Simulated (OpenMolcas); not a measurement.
# the pair HS2···H at 6 levels

Wanted: a comparison of 6 runs (HF/STO-3G, PBE/STO-3G, PBE0/STO-3G, SVWN5/STO-3G, r2SCAN/STO-3G, CISD/STO-3G) of the pair HS2···H. 

The results are computed with OpenMolcas 26.06.

2 further runs of the same task are left out: 1 for a known fault of the program, 1 that didn't finish.

## 1. The molecule

The species is H2S2 (4 atoms), meant as a singlet with charge 0. The S2–H4 distance was set to 2.345 Å, away from the relaxed value.

Bond lengths: S1–S2 2.045 Å, S1–H3 1.340 Å. Angles: S2–S1–H3 98.1°. A long bond or contact: S2–H4 2.345 Å.

## 2. A single-point energy at HF/STO-3G (run 1)

calc.input reads:

```
* H2S2 Hartree-Fock

&GATEWAY
 BASLIB=$CurrDir
 BASISSET
 S.STO-3G....
 S1 -0.851508 0.122167 -1.548154 angstrom
 S2 -0.846638 1.351497 0.086466 angstrom
 End of Basis
 BASISSET
 H.STO-3G....
 H3 0.282752 0.556137 -2.113944 angstrom
 H4 0.143010 -0.127830 1.612990 angstrom
 End of Basis

&SEWARD

&SCF
 THRESHOLDS=1e-10 1e-07 1e-07 1e-05
 PRORBITALS=1 1
```

The basis set STO-3G is read from a file made from the Basis Set Exchange's data (not shown).

Command:

```console
export MOLCAS_MEM=1860
pymolcas calc.input > calc.log
```

Standard output:

```text
--- Start Module: gateway ---
[...]
--- Stop Module: gateway /rc=_RC_ALL_IS_WELL_ ---
--- Start Module: seward ---
[...]
      Basis functions           20
--- Stop Module: seward /rc=_RC_ALL_IS_WELL_ ---
--- Start Module: scf ---
[...]
       Convergence after  15 Iterations
[...]
::    Total SCF energy                               -787.2797679619
[...]
      Total spin, S                                     0.0000000000
[...]
      Total electronic charge=   34.000000
      Total            charge=   -0.000000
[...]
      Dipole Moment (debye):
      Origin of the operator (angstrom)=   -0.8166    0.7209   -0.7162
                   X=  5.6423E-01               Y=  3.5558E-01               Z= -7.9727E-01           Total=  1.0394E+00
      Quadrupole Moment (debye*angstrom):
[...]
--- Stop Module: scf /rc=_RC_ALL_IS_WELL_ ---
[...]
```

Wall time 1.7 s (1 thread of Arm Neoverse V1, shared host); peak memory 0.37 GiB.

## 3. A single-point energy at PBE/STO-3G (run 2)

calc.input, as its differences from that of step 2:

```diff
@@ -1,3 +1 @@
-* H2S2 Hartree-Fock
-
 &GATEWAY
@@ -16,4 +14,8 @@
 &SEWARD
+ GRIDINPUT
+ Grid=UltraFine
+ End of Grid
 
 &SCF
+ KSDFT=PBE
  THRESHOLDS=1e-10 1e-07 1e-07 1e-05
```

The basis set STO-3G is read from a file made from the Basis Set Exchange's data (not shown).

Command:

```console
export MOLCAS_MEM=1860
pymolcas calc.input > calc.log
```

Standard output:

```text
--- Start Module: gateway ---
[...]
--- Stop Module: gateway /rc=_RC_ALL_IS_WELL_ ---
--- Start Module: seward ---
[...]
      Basis functions           20
--- Stop Module: seward /rc=_RC_ALL_IS_WELL_ ---
--- Start Module: scf ---
[...]
       Convergence after  15 Iterations
[...]
::    Total KS-DFT energy                            -788.2282851669
[...]
      Total spin, S                                     0.0000000000
[...]
      Total electronic charge=   34.000000
      Total            charge=   -0.000000
[...]
      Dipole Moment (debye):
      Origin of the operator (angstrom)=   -0.8166    0.7209   -0.7162
                   X=  4.4441E-01               Y=  2.3587E-01               Z= -1.4407E+00           Total=  1.5260E+00
      Quadrupole Moment (debye*angstrom):
[...]
--- Stop Module: scf /rc=_RC_ALL_IS_WELL_ ---
[...]
```

Run time: 4.2 s. Hardware: 1 thread of Arm Neoverse V1, shared host; peak memory 0.37 GiB.

Runs 3 to 5 aren't shown in full; the table further down has their settings and results.

## 4. The energy at CISD/STO-3G (run 6)

calc.inp reads:

```
&GATEWAY
 BasLib = $CurrDir
 BasisSet
 S.STO-3G....
 S1 -0.851508 0.122167 -1.548154 angstrom
 S2 -0.846638 1.351497 0.086466 angstrom
 End of Basis
 BasisSet
 H.STO-3G....
 H3 0.282752 0.556137 -2.113944 angstrom
 H4 0.143010 -0.127830 1.612990 angstrom
 End of Basis

&SEWARD

&SCF
 Thresholds = 1e-10 1e-07 1e-07 1e-05
 PrOrbitals = 1 1

&MOTRA
 Frozen = 10

&GUGA
 Electrons = 14
 Spin = 1
 Inactive = 7
 Active = 0
 CIAll = 1

&CPF
 SDCI
```

The basis set STO-3G is read from a file made from the Basis Set Exchange's data (not shown).

Command:

```console
export MOLCAS_MEM=1860
pymolcas calc.inp > calc.log
```

Standard output:

```text
--- Start Module: gateway ---
[...]
--- Stop Module: gateway /rc=_RC_ALL_IS_WELL_ ---
[...]
      Basis functions           20
[...]
       Convergence after  15 Iterations
[...]
::    Total SCF energy                               -787.2797679619
[...]
      Total spin, S                                     0.0000000000
[...]
      *** WARNING: Default frozen orbitals is overwritten by user input.
      *** Default values:  10
[...]
--- Start Module: guga ---
[...]
--- Stop Module: guga /rc=_RC_ALL_IS_WELL_ ---
--- Start Module: cpf ---
[...]
      Active orbitals                            0       0
[...]
      Spin quantum number                      0.0
[...]
     FINAL CI ENERGY          -787.43090851
     FINAL CORRELATION ENERGY   -0.15114055  REFERENCE ENERGY    -787.27976796
[...]
     REL. CI ENERGY           -787.43090851
[...]
      Total electronic charge=   34.000000
      Total            charge=   -0.000000
[...]
      Dipole Moment (debye):
      Origin of the operator (angstrom)=   -0.8166    0.7209   -0.7162
                   X=  5.9223E-01               Y=  2.3192E-01               Z= -6.3825E-01           Total=  9.0105E-01
      Quadrupole Moment (debye*angstrom):
[...]
--- Stop Module: cpf /rc=_RC_ALL_IS_WELL_ ---
[...]
```

It took 1.9 s on 1 thread of Arm Neoverse V1, shared host; peak memory 0.37 GiB.

## 5. All runs side by side

| run | level | integration grid | frozen core orbitals | energy (Eh) | dipole moment (D) of the reference | HOMO energy (eV) | LUMO energy (eV) | wall time |
| --- | --- | --- | --- | --- | --- | --- | --- | --- |
| 1 | HF/STO-3G | – | – | -787.279768 | 1.04 | -6.04 | 3.36 | 1.7 s |
| 2 | PBE/STO-3G | UltraFine | – | -788.228285 | 1.53 | -2.04 | -0.50 | 4.2 s |
| 3 | PBE0/STO-3G | UltraFine | – | -788.319502 | 1.32 | -3.62 | 0.11 | 4.5 s |
| 4 | SVWN5/STO-3G | UltraFine | – | -785.764275 | 1.44 | -1.87 | -0.33 | 3.9 s |
| 5 | r2SCAN/STO-3G | UltraFine | – | -788.560172 | 1.55 | -2.39 | -0.61 | 6 s |
| 6 | CISD/STO-3G | – | 10 | -787.430909 | 1.04 | -6.04 | 3.36 | 1.9 s |

## 6. Summary of results

| quantity | value |
| --- | --- |
| run 6: total energy | -787.43091 Eh |
| run 6: dipole moment (mean-field density) | 1.04 D |
| run 6: HOMO energy (Hartree–Fock orbitals) | -6.04 eV |
| run 6: LUMO energy (Hartree–Fock orbitals) | 3.36 eV |
| run 6: HOMO–LUMO gap (Hartree–Fock orbitals) | 9.40 eV |
| run 6: correlation energy (10 core orbitals frozen) | -151.1 mEh |

In words: Over runs 1, 2, 3, 4, 5 the dipole moment (its size) runs from 1.04 D (HF/STO-3G) to 1.55 D (r2SCAN/STO-3G). Over runs 1, 2, 3, 4, 5 the HOMO–LUMO gap runs from 1.54 eV (SVWN5/STO-3G) to 9.40 eV (HF/STO-3G). Exact exchange widens orbital gaps. Totals of different functionals can't be ranked against each other. In runs 1, 2, 3, 4, 5, 6 the basis is minimal, so the values are rough. In runs 1, 2, 3, 4, 5, 6 a closed-shell determinant meets a far-stretched bond, which it describes badly. All runs together took 22 s, the longest 6 s.
